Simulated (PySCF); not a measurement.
C5H5O (charge +1).
SMILES with atom numbers: `[cH:1]1[cH:2][cH:3][o+:4][cH:5][cH:6]1` (hydrogens: H7 on C1; H8 on C2; H9 on C3; H10 on C5; H11 on C6)

The same species was optimised twice, with GFN2-xTB and with PBE0-D3(BJ)/def2-SVP (PySCF), and the same property calculations (PySCF, gas phase) were run on both structures.

| coordinate | GFN2-xTB | PBE0-D3(BJ)/def2-SVP | change |
| --- | --- | --- | --- |
| C3–O4 (Å) | 1.308 | 1.319 | +0.011 |
| O4–C5 (Å) | 1.308 | 1.319 | +0.011 |
| C2–C3 (Å) | 1.380 | 1.375 | -0.005 |
| C5–C6 (Å) | 1.380 | 1.375 | -0.005 |
| C1–C2 (Å) | 1.395 | 1.399 | +0.004 |
| C1–C6 (Å) | 1.395 | 1.399 | +0.004 |
| C3–O4–C5 (°) | 121.4 | 122.7 | +1.3 |
| C2–C3–O4 (°) | 121.8 | 120.8 | -1.0 |
| O4–C5–C6 (°) | 121.8 | 120.8 | -1.0 |
| C2–C1–C6 (°) | 118.9 | 119.6 | +0.7 |
| C1–C2–C3 (°) | 118.0 | 118.0 | 0.0 |
| C1–C6–C5 (°) | 118.0 | 118.0 | 0.0 |

Rotational constants: A = 6061, B = 5802, C = 2964 MHz (GFN2-xTB) against A = 5950, B = 5843, C = 2948 MHz (PBE0-D3(BJ)/def2-SVP). Point groups within 0.08 Å: C2v and C2v.

On the GFN2-xTB structure: lowest singlet, TDDFT (eV) 5.31 [CAM-B3LYP/def2-SVPD]; lowest triplet, Tamm–Dancoff (eV) 3.57 [CAM-B3LYP/def2-SVPD]; isotropic polarisability (au) 51.8 [CAM-B3LYP/def2-SVPD]; HOMO (eV) -15.27 [CAM-B3LYP/def2-SVPD]; LUMO (eV) -6.93 [CAM-B3LYP/def2-SVPD]; HOMO (eV) -14.11 [PBE0/pcSseg-1]; LUMO (eV) -8.08 [PBE0/pcSseg-1]; GIAO shielding of C1 (ppm) 17.8 [PBE0/pcSseg-1]; GIAO shielding of C2/C6 (mean) (ppm) 50.2 [PBE0/pcSseg-1]; GIAO shielding of C3/C5 (mean) (ppm) 13.2 [PBE0/pcSseg-1]; GIAO shielding of O4 (ppm) -21.7 [PBE0/pcSseg-1].

Problem. What do these properties become on the PBE0-D3(BJ)/def2-SVP structure?

Solution. 
| property | level | on GFN2-xTB | on PBE0-D3(BJ)/def2-SVP | change |
| --- | --- | --- | --- | --- |
| lowest singlet, TDDFT (eV) | CAM-B3LYP/def2-SVPD | 5.31 | 5.31 | 0.00 |
| lowest triplet, Tamm–Dancoff (eV) | CAM-B3LYP/def2-SVPD | 3.57 | 3.57 | 0.00 |
| isotropic polarisability (au) | CAM-B3LYP/def2-SVPD | 51.8 | 52.4 | +0.6 |
| HOMO (eV) | CAM-B3LYP/def2-SVPD | -15.27 | -15.29 | -0.02 |
| LUMO (eV) | CAM-B3LYP/def2-SVPD | -6.93 | -6.96 | -0.03 |
| energy, GFN2-xTB geometry as zero (kcal/mol) | CAM-B3LYP/def2-SVPD | 0.0 | -0.7 | -0.7 |
| HOMO (eV) | PBE0/pcSseg-1 | -14.11 | -14.13 | -0.02 |
| LUMO (eV) | PBE0/pcSseg-1 | -8.08 | -8.10 | -0.02 |
| energy, GFN2-xTB geometry as zero (kcal/mol) | PBE0/pcSseg-1 | 0.0 | -0.5 | -0.5 |
| GIAO shielding of C1 (ppm) | PBE0/pcSseg-1 | 17.8 | 16.7 | -1.1 |
| GIAO shielding of C2/C6 (mean) (ppm) | PBE0/pcSseg-1 | 50.2 | 50.5 | +0.3 |
| GIAO shielding of C3/C5 (mean) (ppm) | PBE0/pcSseg-1 | 13.2 | 11.3 | -1.9 |
| GIAO shielding of O4 (ppm) | PBE0/pcSseg-1 | -21.7 | -31.5 | -9.8 |

The heavy atoms differ by 0.012 Å rms after alignment. Among bonds between heavy atoms C3–O4 and O4–C5 change most and about equally (+0.011 Å). Changes are differences of the printed values. Neither structure is proved a minimum here. Isolated species at its PBE0-D3(BJ)/def2-SVP geometry, gas phase.

Wall-clock times with 11 atoms in the input: PBE0/pcSseg-1 NMR shielding (2 runs), 10 s each; PBE0-D3(BJ)/def2-SVP geometry optimisation, 22 s; TDDFT CAM-B3LYP/def2-SVPD (2 runs), 15 to 45 s each. They ran on one thread (processor not recorded). This isn't a like-for-like benchmark.
